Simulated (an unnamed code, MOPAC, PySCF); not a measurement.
Complex: CH4O (SMILES CO) (first 6 atoms) with CH4O (SMILES CO); geometry from B3LYP-D3(BJ)/def2-TZVP, rigid monomers moved along the line of their centres of mass till O2···H12 is 1.71 Å.
(charge 0, multiplicity 1):
| atom | x (Å) | y (Å) | z (Å) |
|---|---|---|---|
| C | 0.6797 | 0.1544 | -0.0606 |
| O | -0.5137 | 0.2117 | 0.7240 |
| H | 1.0178 | -0.8747 | -0.2069 |
| H | 1.4433 | 0.6947 | 0.4946 |
| H | 0.5400 | 0.6363 | -1.0319 |
| H | -1.2129 | -0.2705 | 0.2708 |
| C | 0.4684 | 0.2060 | 3.9737 |
| O | 0.3673 | -0.8299 | 3.0158 |
| H | 1.0670 | 1.0515 | 3.6120 |
| H | 0.9623 | -0.2071 | 4.8536 |
| H | -0.5135 | 0.5867 | 4.2799 |
| H | -0.0580 | -0.4718 | 2.2201 |

```csv
level,interaction energy (kJ/mol),cost
PM3,-7.1,-
PM6,-11.7,-
PM7,-24.6,-
HF/3-21G (no counterpoise),-43.3,-
PBE-D3(BJ)/def2-TZVPPD,-22.5,×1
r2SCAN/def2-TZVPPD,-21.2,×1
B3LYP/3-21G (no counterpoise),-55.6,-
B3LYP/6-31G*,-17.4,-
B3LYP/6-31G* (no counterpoise),-28.1,-
B3LYP/6-311+G** (no counterpoise),-19.4,-
PBE0/def2-TZVPPD,-18.4,×1
M06-2X/6-31G* (no counterpoise),-32.1,-
MP2/6-31G* (no counterpoise),-29.7,-
CCSD(T)/aug-cc-pVDZ,-16.3,×10
```

The rows run from -55.6 (B3LYP/3-21G (no counterpoise)) to -7.1 kJ/mol (PM3).

Monomers are frozen at their geometry in the pair; levels with a basis set take the counterpoise correction. Rows marked so take none.

Cores are frozen in the correlated methods. Rows in 3-21G, 6-311+G**, 6-31G* carry no dispersion term and start afresh at each structure (6-31G* with six Cartesian d functions). MP2/6-31G* freezes PySCF's default core. The state that PM3, PM6, PM7 reach isn't checked; PM7 holds dispersion and hydrogen-bond terms.

Run with the unnamed code with Gaussian orbitals; MOPAC for PM3, PM6, PM7 (differences of heats of formation); PySCF for 3-21G rows, 6-311+G** rows, 6-31G* rows, the dispersion terms. Each number belongs to the level named beside it.

Costs are rough ratios of core time to PBE/def2-TZVPPD (about 12 s over the structures, on one shared machine); a dash marks a level with no comparable run of its own.
